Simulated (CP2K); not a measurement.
# PM3 run of B2H4S (SMILES BSB)

What is the energy change on altering one bond length of B2H4S at PM3? 

Program for the calculation: CP2K 2026.2.

1 further run of the same task is left out (it didn't finish).

**1. The structure to begin with**

B2H4S: 7 atoms, total charge 0, spin state singlet. SMILES: `BSB`. The shape is that of a GFN2-xTB optimisation.

Bond lengths: B1–S2 1.776 Å, S2–B3 1.776 Å, B1–H4 1.167 Å, B1–H5 1.166 Å, B3–H6 1.166 Å, B3–H7 1.167 Å. Angles: B1–S2–B3 105.5°, S2–B1–H4 120.6°, S2–B1–H5 117.2°, S2–B3–H6 117.2°, S2–B3–H7 120.6°, H4–B1–H5 122.2°, H6–B3–H7 122.2°.

**2. Energy and forces at PM3**

Input file molecule.xyz:

```xyz
7

B     -1.307540    -0.099900    -0.529180
S     -0.426500     0.513280     0.885900
B      1.281300     0.130320     0.583850
H     -0.738110    -0.626830    -1.400430
H     -2.463770     0.050140    -0.543720
H      2.051890     0.450830     1.398020
H      1.602740    -0.417850    -0.394420
```

Input file molecule.inp:

```
&GLOBAL
 PROJECT molecule
 RUN_TYPE ENERGY_FORCE
 PRINT_LEVEL MEDIUM
&END GLOBAL

&FORCE_EVAL
 METHOD Quickstep
 &DFT
  CHARGE 0
  MULTIPLICITY 1
  &QS
   METHOD PM3
   EPS_DEFAULT 1.0E-10
   &SE
    &COULOMB
     CUTOFF [angstrom] 50
     RC_RANGE [angstrom] 0
    &END COULOMB
    &EXCHANGE
     CUTOFF [angstrom] 50
     RC_RANGE [angstrom] 0
    &END EXCHANGE
   &END SE
  &END QS
  ! cluster boundary conditions
  &POISSON
   PERIODIC NONE
   POISSON_SOLVER ANALYTIC
  &END POISSON
  ! SCF settings
  &SCF
   SCF_GUESS ATOMIC
   EPS_SCF 1.0E-06
   MAX_SCF 150
   ADDED_MOS 4
   &DIAGONALIZATION
    ALGORITHM STANDARD
   &END DIAGONALIZATION
   &MIXING
    METHOD DIRECT_P_MIXING
    ALPHA 0.4
   &END MIXING
  &END SCF
  &PRINT
   &MOMENTS
    PERIODIC F
    REFERENCE COM
    MAX_MOMENT 1
   &END MOMENTS
   &MO ON
    ENERGIES T
    OCCUPATION_NUMBERS T
    NDIGITS 6
    &EACH
     QS_SCF 0
    &END EACH
    ADD_LAST NUMERIC
   &END MO
   &HIRSHFELD OFF
   &END HIRSHFELD
  &END PRINT
 &END DFT
 ! atoms, cell and kinds
 &SUBSYS
  ! vacuum box
  &CELL
   ABC [angstrom] 16.5 13.1 14.8
   PERIODIC NONE
  &END CELL
  &TOPOLOGY
   COORD_FILE_NAME molecule.xyz
   COORD_FILE_FORMAT XYZ
   &CENTER_COORDINATES
   &END CENTER_COORDINATES
  &END TOPOLOGY
 &END SUBSYS
 ! extra output
 &PRINT
  &FORCES ON
  &END FORCES
 &END PRINT
&END FORCE_EVAL
```

Run with:

```sh
$ OMP_NUM_THREADS=1 cp2k.psmp molecule.inp > molecule.out
```

The log of the run, cut to the lines that bear on the results:

```text
CP2K| version string:                                       CP2K version 2026.2
[...]
 GLOBAL| Method name                                                        CP2K
[...]
 GLOBAL| Run type                                                   ENERGY_FORCE
[...]
                             - Atoms:                                          7
[...]
                             - Spherical basis functions:                     16
[...]
 Number of electrons:                                                         16
[...]
     1 P_Mix/Diag. 0.40E+00    0.0     0.74330506       -10.1573975718 -1.02E+01
[...]
    17 DIIS/Diag.  0.36E-06    0.0     0.00000060       -13.3420871602 -1.58E-11
  *** SCF run converged in    17 steps ***
  Core-core repulsion energy [eV]:                            566.24642753538706
  Core Hamiltonian energy [eV]:                              -529.77066127441412
  Two-electron integral energy [eV]:                         -799.06484285134684
  Electronic energy [eV]:                                    -929.30308270008754
  Total energy [eV]:                                         -363.05665516470049
  Atomic reference energy [eV]:                               363.65250827176783
  Heat of formation [kcal/mol]:                                13.74070016498546
[...]
 SE_DIPOLE| Moment [Debye]         -0.69791248       0.84453607       1.44922848
 SE_DIPOLE| Derivative [a.u.]       0.00000000       0.00000000       0.00000000
 ENERGY| Total FORCE_EVAL ( QS ) energy [hartree]            -13.342087160233351
 FORCES| Atomic forces [hartree/bohr]
 FORCES|   Atom     x               y               z               |f|
 FORCES|      1  9.85769802E-03  3.22846231E-03  8.70322440E-03   1.35404318E-02
 FORCES|      2 -2.01766474E-03  2.40745696E-03  4.16305849E-03   5.21515829E-03
 FORCES|      3 -1.34462833E-02  1.15645291E-03 -1.30961913E-03   1.35593149E-02
 FORCES|      4 -7.12939363E-04 -4.20500845E-03 -8.28535544E-03   9.31866371E-03
 FORCES|      5 -8.49102209E-03 -2.55412837E-04 -2.64782995E-03   8.89796017E-03
 FORCES|      6  7.71949505E-03  1.19460334E-03  4.34018871E-03   8.93615796E-03
 FORCES|      7  7.09071643E-03 -3.52655423E-03 -4.96366707E-03   9.34627386E-03
 FORCES| Sum    -3.88578059E-16 -2.12503626E-17  9.71445147E-17
 FORCES| Total atomic force                                       4.01100414E-16
[...]
```

Run time: 0.28 s. Hardware: 1 thread of Arm Neoverse V1, shared host.

**3. The distorted shape, same level**

Input file molecule.xyz:

```xyz
7

B     -1.191933    -0.114902    -0.527726
S     -0.310893     0.498278     0.887354
B      1.396907     0.115318     0.585304
H     -0.622503    -0.641832    -1.398976
H     -2.463770     0.050140    -0.543720
H      2.167497     0.435828     1.399474
H      1.718347    -0.432852    -0.392966
```

Input file gas.inp:

```
&FORCE_EVAL
    METHOD QS
    &DFT
        CHARGE 0
        MULTIPLICITY 1
        &QS
            METHOD PM3
            EPS_DEFAULT 1.0E-10
            &SE
                &COULOMB
                    CUTOFF [angstrom] 50
                    RC_RANGE [angstrom] 0
                &END COULOMB
                &EXCHANGE
                    CUTOFF [angstrom] 50
                    RC_RANGE [angstrom] 0
                &END EXCHANGE
            &END SE
        &END QS
        &POISSON
            PERIODIC NONE
            POISSON_SOLVER ANALYTIC
        &END POISSON
        &SCF
            SCF_GUESS ATOMIC
            EPS_SCF 1.0E-06
            MAX_SCF 150
            ADDED_MOS 4
            &DIAGONALIZATION
                ALGORITHM STANDARD
            &END DIAGONALIZATION
            &MIXING
                METHOD DIRECT_P_MIXING
                ALPHA 0.4
            &END MIXING
        &END SCF
        &PRINT
            &MOMENTS
                PERIODIC F
                REFERENCE COM
                MAX_MOMENT 1
            &END MOMENTS
            &MO ON
                ENERGIES T
                OCCUPATION_NUMBERS T
                NDIGITS 6
                &EACH
                    QS_SCF 0
                &END EACH
                ADD_LAST NUMERIC
            &END MO
            &HIRSHFELD OFF
            &END HIRSHFELD
        &END PRINT
    &END DFT
    &SUBSYS
        &CELL
            ABC [angstrom] 16.6 13.1 14.8
            PERIODIC NONE
        &END CELL
        &TOPOLOGY
            COORD_FILE_NAME molecule.xyz
            COORD_FILE_FORMAT XYZ
            &CENTER_COORDINATES
            &END CENTER_COORDINATES
        &END TOPOLOGY
    &END SUBSYS
    &PRINT
        &FORCES ON
        &END FORCES
    &END PRINT
&END FORCE_EVAL

&GLOBAL
    PROJECT_NAME gas
    RUN_TYPE ENERGY_FORCE
    PRINT_LEVEL MEDIUM
&END GLOBAL
```

Run with:

```sh
$ OMP_NUM_THREADS=1 cp2k.psmp -i gas.inp > gas.out 2>&1
```

The log of the run, cut to the lines that bear on the results:

```text
CP2K| version string:                                       CP2K version 2026.2
[...]
 GLOBAL| Method name                                                        CP2K
[...]
 GLOBAL| Run type                                                   ENERGY_FORCE
[...]
                             - Atoms:                                          7
[...]
                             - Spherical basis functions:                     16
[...]
 Number of electrons:                                                         16
[...]
     1 P_Mix/Diag. 0.40E+00    0.0     0.73673763       -10.1840590211 -1.02E+01
[...]
    19 DIIS/Diag.  0.48E-06    0.0     0.00000049       -13.3385200587 -1.90E-12
  *** SCF run converged in    19 steps ***
  Core-core repulsion energy [eV]:                            562.92620250678419
  Core Hamiltonian energy [eV]:                              -529.26486378197978
  Two-electron integral energy [eV]:                         -793.24185624291238
  Electronic energy [eV]:                                    -925.88579190343592
  Total energy [eV]:                                         -362.95958939665178
  Atomic reference energy [eV]:                               363.65250827176783
  Heat of formation [kcal/mol]:                                15.97909012925925
[...]
 SE_DIPOLE| Moment [Debye]         -0.71582006       0.84807926       1.45132545
 SE_DIPOLE| Derivative [a.u.]       0.00000000       0.00000000       0.00000000
 ENERGY| Total FORCE_EVAL ( QS ) energy [hartree]            -13.338520058737053
 FORCES| Atomic forces [hartree/bohr]
 FORCES|   Atom     x               y               z               |f|
 FORCES|      1 -3.29888915E-02  8.63760088E-03  7.88287460E-03   3.50002117E-02
 FORCES|      2 -2.91385960E-03  2.27414831E-03  3.67040429E-03   5.20904943E-03
 FORCES|      3 -1.33570903E-02  1.20119594E-03 -1.20061295E-03   1.34646279E-02
 FORCES|      4  9.82526562E-05 -4.60771761E-03 -8.85193954E-03   9.97985715E-03
 FORCES|      5  3.43534994E-02 -5.16176096E-03 -8.54430862E-04   3.47496295E-02
 FORCES|      6  7.73430713E-03  1.18505383E-03  4.32538299E-03   8.94051438E-03
 FORCES|      7  7.07378216E-03 -3.52852039E-03 -4.97167853E-03   9.33843872E-03
 FORCES| Sum    -1.04083409E-16  1.05818132E-16 -2.77555756E-17
 FORCES| Total atomic force                                       1.51000679E-16
[...]
```

It took 0.29 s on 1 thread of Arm Neoverse V1, shared host.

**4. What came out**

Level: PM3.

| quantity | value |
| --- | --- |
| first shape: total energy | -13.34209 Eh |
| first shape: dipole moment | 1.82 D |
| first shape: HOMO energy | -10.37 eV |
| first shape: LUMO energy | -0.40 eV |
| first shape: HOMO–LUMO gap | 9.97 eV |
| first shape: heat of formation at this unrelaxed shape | 13.7 kcal/mol |
| first shape: largest force on an atom | 0.697 eV/Å |
| distorted shape: total energy | -13.33852 Eh |
| distorted shape: dipole moment | 1.83 D |
| distorted shape: HOMO energy | -10.38 eV |
| distorted shape: LUMO energy | -0.40 eV |
| distorted shape: HOMO–LUMO gap | 9.98 eV |
| distorted shape: heat of formation at this unrelaxed shape | 16.0 kcal/mol |
| distorted shape: largest force on an atom | 1.800 eV/Å |
| energy change with the B1–H5 bond stretched from 1.166 to 1.283 Å | 0.097 eV |

In words: With the B1–H5 bond stretched from 1.166 to 1.283 Å the energy rises by 0.10 eV (9.4 kJ/mol). The first shape isn't relaxed at this level, so the change isn't measured from a minimum. The largest force (first shape) is 0.70 eV/Å: the shape isn't a stationary point for this species at this level.
